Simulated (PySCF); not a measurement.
Ligand series Mo(CO)5L. Gas-phase values, no solvent. One relaxed conformer stands for each flexible species; it need not be the lowest. Multiplicities are imposed; where one is given, others were not computed. Strings in code marks are SMILES.

The HOMO from two functionals at the same geometries (BP86-D3(BJ)/def2-SVP), both in PySCF: PBE-D3(BJ)/def2-TZVP and TPSSh-D3(BJ)/def2-TZVP. 

```json
[
 {"species": "L = CO", "PBE-D3(BJ)/def2-TZVP (eV)": "-6.51", "TPSSh-D3(BJ)/def2-TZVP (eV)": "-6.86"},
 {"species": "L = CNH ([Mo(CO)5(CNH)])", "PBE-D3(BJ)/def2-TZVP (eV)": "-5.93", "TPSSh-D3(BJ)/def2-TZVP (eV)": "-6.27"},
 {"species": "L = CNCH3 ([Mo(CO)5(CNCH3)])", "PBE-D3(BJ)/def2-TZVP (eV)": "-5.72", "TPSSh-D3(BJ)/def2-TZVP (eV)": "-6.07"},
 {"species": "free ligand C2H4", "PBE-D3(BJ)/def2-TZVP (eV)": "-6.70", "TPSSh-D3(BJ)/def2-TZVP (eV)": "-7.14"},
 {"species": "free ligand CH3CN (`CC#N`)", "PBE-D3(BJ)/def2-TZVP (eV)": "-8.01", "TPSSh-D3(BJ)/def2-TZVP (eV)": "-8.59"},
 {"species": "free ligand CNCH3", "PBE-D3(BJ)/def2-TZVP (eV)": "-7.16", "TPSSh-D3(BJ)/def2-TZVP (eV)": "-8.03"}
]
```

Over these rows, drawn at random from the members with no instability flagged (it was tested for open shells, ions and some series alone), PBE minus TPSSh-D3(BJ): mean +0.49 eV, from +0.33 eV to +0.87 eV.
